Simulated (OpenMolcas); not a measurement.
# One shape, several levels: C5H6 (SMILES C#C/C=C/C)

Wanted: a comparison of 6 runs (HF/ANO-S-VDZP, CASSCF(10,10)/ANO-S-VDZP, CASSCF(2,2)/ANO-S-VDZP, CASSCF(4,4)/ANO-S-VDZP, CASSCF(6,6)/ANO-S-VDZP, CASSCF(8,8)/ANO-S-VDZP) of C5H6. 

The calculation is run with OpenMolcas 26.06.

## (1) Starting point

C5H6 has 11 atoms, charge 0, and is taken as a singlet. SMILES: `C#C/C=C/C`. The coordinates come from a GFN2-xTB relaxation.

Bond lengths: C1–C2 1.201 Å, C2–C3 1.409 Å, C3–C4 1.332 Å, C4–C5 1.495 Å, C1–H6 1.049 Å, C3–H7 1.084 Å, C4–H8 1.081 Å, C5–H9 1.090 Å, C5–H10 1.087 Å, C5–H11 1.090 Å. Some angles: C1–C2–C3 178.8°, C2–C3–C4 123.5°, C3–C4–C5 123.5°, C2–C1–H6 179.2°, C2–C3–H7 115.5°, C4–C3–H7 121.0°, C3–C4–H8 119.3°, C5–C4–H8 117.2°, C4–C5–H9 110.6°, C4–C5–H10 111.0°.

## (2) A single-point energy at HF/ANO-S-VDZP (RICD fitting) (run 1)

coord.xyz

```xyz
11

C     -1.414960     1.962570     1.813790
C     -0.800440     1.076680     1.284230
C     -0.063740     0.033980     0.687320
C      0.096950    -0.093130    -0.628540
C      0.878180    -1.200270    -1.260510
H     -1.963490     2.730780     2.270520
H      0.377680    -0.678810     1.374310
H     -0.354150     0.634330    -1.289440
H      1.913800    -1.182250    -0.920840
H      0.869590    -1.114390    -2.343670
H      0.460580    -2.169480    -0.987180
```

step1.inp

```
* C5H6 Hartree-Fock
>>> EXPORT MOLCAS_PRINT=2
&GATEWAY
Coord
coord.xyz
Basis
ANO-S-VDZP
Group
NoSym
RICD
&SEWARD
&SCF
PrOrbitals
0
```

Command:

```sh
$ export MOLCAS_MEM=1860
$ pymolcas step1.inp > step1.log
```

The log of the run:

```text
--- Start Module: gateway ---
[...]
--- Stop Module: gateway /rc=_RC_ALL_IS_WELL_ ---
--- Start Module: seward ---
[...]
      Basis functions          100
--- Stop Module: seward /rc=_RC_ALL_IS_WELL_ ---
[...]
--- Start Module: scf ---
[...]
       Convergence after  13 Iterations
[...]
::    Total SCF energy                               -192.7757150877
[...]
      Total spin, S                                     0.0000000000
[...]
      Total electronic charge=   36.000000
      Total            charge=   -0.000000
[...]
      Dipole Moment (debye):
      Origin of the operator (angstrom)=   -0.2170    0.2962    0.3156
                   X=  5.6040E-01               Y= -7.6119E-01               Z= -9.3534E-01           Total=  1.3298E+00
      Quadrupole Moment (debye*angstrom):
[...]
--- Stop Module: scf /rc=_RC_ALL_IS_WELL_ ---
[...]
```

It took 4.5 s on 1 thread of Arm Neoverse V2, shared host; peak memory 0.08 GiB.

## (3) A single-point energy at CASSCF(10,10)/ANO-S-VDZP (RICD fitting) (run 2)

coord.xyz is that of step 2.

step2.inp

```
&GATEWAY
  Coord = coord.xyz
  Basis = ANO-S-VDZP
  Group = NoSym
  RICD

&SEWARD

&RASSCF
  FileOrb = $CurrDir/step1.ScfOrb
  Spin = 1
  Nactel = 10 0 0
  Inactive = 13
  Ras2 = 10
  OrbListing = Nothing
  OrbAppear = Compact
```

Command:

```sh
$ export MOLCAS_MEM=1860
$ pymolcas step2.inp > step2.log
```

The log of the run:

```text
--- Start Module: gateway ---
[...]
--- Stop Module: gateway /rc=_RC_ALL_IS_WELL_ ---
--- Start Module: seward ---
[...]
      Basis functions          100
--- Stop Module: seward /rc=_RC_ALL_IS_WELL_ ---
[...]
--- Start Module: rasscf ---
[...]
      Number of active orbitals                 10
[...]
      Spin quantum number                      0.0
[...]
      Active orbitals                           10
[...]
      Number of CSFs                         19404
[...]
      Number of root(s) required                 1
[...]
      Convergence after 22 iterations
[...]
      printout of CI-coefficients larger than  0.05 for root  1
      energy=    -192.920821
      conf/sym  1111111111     Coeff  Weight
             1  2222200000  -0.94160 0.88661
            27  2222020000   0.16652 0.02773
            30  22220u0d00  -0.05243 0.00275
            60  22u2du0d00  -0.09660 0.00933
           111  2220200020   0.11871 0.01409
           123  22ud2u00d0   0.05453 0.00297
[...]
      Natural orbitals and occupation numbers for root  1
      sym 1:   1.982869   1.981516   1.946963   1.941312   1.908950   0.095080   0.017822   0.048976   0.058221   0.018291
      ************************************************************************************************************************
      *                                                    Final results                                                     *
[...]
::    RASSCF root number  1 Total energy:   -192.92082113
[...]
      Total electronic charge=   36.000000
      Total            charge=   -0.000000
[...]
      Dipole Moment (debye):
      Origin of the operator (angstrom)=   -0.2170    0.2962    0.3156
                   X=  3.7074E-01               Y= -5.1009E-01               Z= -5.6039E-01           Total=  8.4361E-01
      Quadrupole Moment (debye*angstrom):
[...]
```

Wall time 12 s (1 thread of Arm Neoverse V2, shared host); peak memory 0.083 GiB.

Runs 3 to 5 aren't shown in full; the table further down has their settings and results.

## (4) A single-point energy at CASSCF(8,8)/ANO-S-VDZP (RICD fitting) (run 6)

coord.xyz is that of step 3.

step2.input

```
* C5H6 CASSCF

&GATEWAY
 Coord
 coord.xyz
 Basis
 ANO-S-VDZP
 Group
 NoSym
 RICD

&SEWARD

&RASSCF
 FileOrb
 $CurrDir/step1.ScfOrb
 Spin
 1
 Nactel
 8 0 0
 Inactive
 14
 Ras2
 8
 OrbListing
 Nothing
 OrbAppear
 Compact
```

Command:

```sh
$ export MOLCAS_MEM=1860
$ pymolcas step2.input > step2.log
```

The log of the run:

```text
--- Start Module: gateway ---
[...]
--- Stop Module: gateway /rc=_RC_ALL_IS_WELL_ ---
--- Start Module: seward ---
[...]
      Basis functions          100
--- Stop Module: seward /rc=_RC_ALL_IS_WELL_ ---
[...]
--- Start Module: rasscf ---
[...]
      Number of active orbitals                  8
[...]
      Spin quantum number                      0.0
[...]
      Active orbitals                            8
[...]
      Number of CSFs                          1764
[...]
      Number of root(s) required                 1
[...]
      Convergence after 18 iterations
[...]
      printout of CI-coefficients larger than  0.05 for root  1
      energy=    -192.888141
      conf/sym  11111111     Coeff  Weight
             1  22220000   0.94508 0.89319
            18  22202000  -0.16661 0.02776
            21  2220u0d0   0.05107 0.00261
            41  2u2du0d0   0.10447 0.01091
            67  22020002  -0.12667 0.01604
            74  2ud2u00d  -0.05793 0.00336
[...]
      Natural orbitals and occupation numbers for root  1
      sym 1:   1.981509   1.946910   1.940621   1.907839   0.096740   0.018113   0.048886   0.059381
      ************************************************************************************************************************
      *                                                    Final results                                                     *
[...]
::    RASSCF root number  1 Total energy:   -192.88814111
[...]
      Total electronic charge=   36.000000
      Total            charge=   -0.000000
[...]
      Dipole Moment (debye):
      Origin of the operator (angstrom)=   -0.2170    0.2962    0.3156
                   X=  3.8221E-01               Y= -5.2557E-01               Z= -5.7780E-01           Total=  8.6958E-01
      Quadrupole Moment (debye*angstrom):
[...]
--- Stop Module: rasscf /rc=_RC_ALL_IS_WELL_ ---
[...]
```

Wall time 8.1 s (1 thread of Arm Neoverse V2, shared host); peak memory 0.083 GiB.

## (5) Overview of the runs

| run | level | active rule | inactive | number of roots | energy (Eh) | dipole moment (D) of the reference | wall time |
| --- | --- | --- | --- | --- | --- | --- | --- |
| 1 | HF/ANO-S-VDZP (RICD fitting) | – | – | – | -192.775715 | 1.33 | 4.5 s |
| 2 | CASSCF(10,10)/ANO-S-VDZP (RICD fitting) | frontier window | 13 | 1 | -192.920821 | 0.84 | 12 s |
| 3 | CASSCF(2,2)/ANO-S-VDZP (RICD fitting) | frontier window | 17 | 1 | -192.802324 | 1.13 | 6 s |
| 4 | CASSCF(4,4)/ANO-S-VDZP (RICD fitting) | frontier window | 16 | 1 | -192.825441 | 1.06 | 7.2 s |
| 5 | CASSCF(6,6)/ANO-S-VDZP (RICD fitting) | frontier window | 15 | 1 | -192.870158 | 0.88 | 7.2 s |
| 6 | CASSCF(8,8)/ANO-S-VDZP (RICD fitting) | frontier window | 14 | 1 | -192.888141 | 0.87 | 8.1 s |

## (6) Summary of results

| quantity | value |
| --- | --- |
| run 6, CASSCF(8,8)/ANO-S-VDZP: total energy | -192.88814 Eh |
| run 6, CASSCF(8,8)/ANO-S-VDZP: dipole moment (CASSCF density) | 0.87 D |

Below the HF energy at the same shape and in the same basis (ANO-S-VDZP): CASSCF(10,10) -145.1 mEh; CASSCF(2,2) -26.6 mEh; CASSCF(4,4) -49.7 mEh; CASSCF(6,6) -94.4 mEh; CASSCF(8,8) -112.4 mEh. Active-space methods hold only the correlation inside their space unless a perturbation or CI step follows. The dipole moment runs from 0.84 D (CASSCF(10,10)/ANO-S-VDZP) to 1.33 D (HF/ANO-S-VDZP). All runs together took 45 s, the longest 12 s.
